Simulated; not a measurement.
The input, for the program:

```yaml
crystal:
  periodic: [false, false, false]
  atoms:
    - {symbol: Si, position_ang: [0.000000, 0.023519, 1.089742]}
    - {symbol: Si, position_ang: [0.000000, -0.076896, -1.189690]}
    - {symbol: H, position_ang: [0.000000, 1.216633, 1.985750]}
    - {symbol: H, position_ang: [0.000000, -1.180037, 1.969732]}
    - {symbol: H, position_ang: [0.000000, 1.450716, -1.170505]}
basis:
  gaussian: {orbitals: cc-pVDZ, point_charges: [{charge: -1.00, position_ang: [3.489, -0.839, -0.040]}]}
magnetization: {spin_polarized: true, initial_magnetization: 1}
correlation: {method: ccsd_t, electrons: valence}
symmetry: c1
```

```sh
$ dft run in.yaml --threads 1 --pin off --events-out ev --progress --plain --max-ram 2393MiB
```

Question: How does this run end?

Answer: Refused. The input was made wrong on purpose (unknown input key), so the run isn't a sound calculation of what was asked.
```
Error: YAML parse error: error: line 13 column 1: unknown field `symmetry`, expected one of crystal, accuracy, basis, kpoints, hamiltonian, magnetization, projection, total_charge, correlation, batch, efield, external_charges, scf, relax, neb, saddle, md, ramp, phonons, dielectric, real_time, elastic, magnetic_configurations, gw, evaluate, workflow, output, checkpoint, execution
  --> <input>:13:1
   |
11 | magnetization: {spin_polarized: true, initial_magnetization: 1}
12 | correlation: {method: ccsd_t, electrons: valence}
13 | symmetry: c1
   | ^ unknown field `symmetry`, expected one of crystal, accuracy, basis, kpoints, hamiltonian, magnetization, projection, total_charge, correlation, batch, efield, external_charges, scf, relax, neb, saddle, md, ramp, phonons, dielectric, real_time, elastic, magnetic_configurations, gw, evaluate, workflow, output, checkpoint, execution
```

Cost: the CCSD(T)/cc-pVDZ run behind this (5 atoms in its input) lasted 0.03 s of wall time on one thread of Intel Xeon Platinum 8488C. The host was shared, so the time is rough. The program was a development build.
